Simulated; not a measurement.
A run for the program: R-CCSD(T)/aug-cc-pV(D+d)Z on CH3Cl (SMILES CCl). Files ending in .json are basis or fitting sets from the Basis Set Exchange.

Input:
```yaml
crystal:
  periodic: [false, false, false]
  atoms:
    - {symbol: C, position_ang: [-0.82271389, -0.58665181, 3.41838988]}
    - {symbol: Cl, position_ang: [0.43476121, 0.63558920, 3.80025670]}
    - {symbol: H, position_ang: [-1.14112637, -1.04863459, 4.34782956]}
    - {symbol: H, position_ang: [-1.65394489, -0.08126289, 2.93669682]}
    - {symbol: H, position_ang: [-0.38919707, -1.32452192, 2.75085591]}
basis:
  gaussian:
    orbitals: aug-cc-pV_D+d_Z.json
magnetization: {spin_polarized: false}
correlation: {method: ccsd_t, electrons: outside_noble_gas}
scf: {lower_state_search: off}
```

It printed:

```
WARN dft: RAYON_NUM_THREADS=2 ignored (pool sized by the plan → 2); use --threads N
Functional definition: HF
these checks for a lower state are left out or cut short: stability, starts, cluster_reference, orbital_swaps, neighbouring_geometries, increment
integrals: 0.07 GiB planned
789 factors; integrals over basis functions are off by at most 6.8e-4 eV
mean field: 0.14 GiB planned
mean field evaluation 1: about -13581.1710 eV, gradient 1.5e1 eV
mean field evaluation 2: about -13581.1714 eV, gradient 1.5e1 eV
mean field evaluation 4: about -13581.8474 eV, gradient 1.7e0 eV
mean field evaluation 8: about -13581.8572 eV, gradient 3.6e-5 eV
mean field -13581.85715720 eV, -499.1240444136 hartree, gradient 1.3e-6 eV, S^2 0.000000; 0 other end points of the search recorded, 0 dependent functions left out
6 core orbitals not correlated
reference -13581.85715720 eV, -499.1240444136 hartree; 7, 7 occupied and 69, 69 virtual orbitals, 789 factors
second order -8.33525779 eV of doubles, -0.00000000 eV of singles
coupled cluster: 0.22 GiB planned
cycle   1  -8.93518226 eV  change   -6.0e-1 eV  update   5.8e-2
cycle   2  -9.15730775 eV  change   -2.2e-1 eV  update   1.7e-2
cycle   3  -9.18644538 eV  change   -2.9e-2 eV  update   5.6e-3
cycle   4  -9.18641232 eV  change    3.3e-5 eV  update   1.3e-3
cycle   5  -9.18638768 eV  change    2.5e-5 eV  update   3.6e-4
cycle   6  -9.18643370 eV  change   -4.6e-5 eV  update   1.1e-4
cycle   7  -9.18646035 eV  change   -2.7e-5 eV  update   3.3e-5
cycle   8  -9.18647099 eV  change   -1.1e-5 eV  update   1.0e-5
perturbative correction -0.27181648 eV, -0.0099890712 hartree
Total energy: -13591.31544467 eV, -499.4716300670 hartree
Checks for a lower state left out: stability, starts, cluster_reference, orbital_swaps, neighbouring_geometries, increment
```

The run converged.

Cost: roughly 3 core-seconds.
